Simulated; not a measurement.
Results of G0W0@HSE06 (hard PAW, contour deformation) for wurtzite BeO.

The cell has the measured lattice parameters. Conventional cell: a = 2.6980 Å, b = 2.6980 Å, c = 4.3800 Å, α = 90.00°, β = 90.00°, γ = 120.00°.

The quasiparticle gap at Γ at a fixed k mesh 6×6×2:

```json
[
 {"response cutoff": "150 eV, 212 empty bands", "value (eV)": "11.149"},
 {"response cutoff": "200 eV, 326 empty bands", "value (eV)": "11.271"},
 {"response cutoff": "250 eV, 455 empty bands", "value (eV)": "11.341"},
 {"response cutoff": "300 eV, 599 empty bands", "value (eV)": "11.380"}
]
```

Problem. Taking the value to converge with the response cutoff E as E^(−3/2), extrapolate from the last two rows.

Solution. With y = y∞ + c/w and weights w = 3953 and 5196 for the last two rows, y∞ = (w2 y2 − w1 y1)/(w2 − w1) = (5196 × 11.380 − 3953 × 11.341)/1243 = 11.504 eV, which lies 0.124 beyond the last row. Successive pairs of rows give 11.497, 11.517, 11.504. The limit also hangs on the law assumed, so its last digits aren't firm.

The other settings are not extrapolated, so this is the limit in one setting alone.

Note: GW on a hybrid start was not checked against another program.

The program is a code for electronic structure.
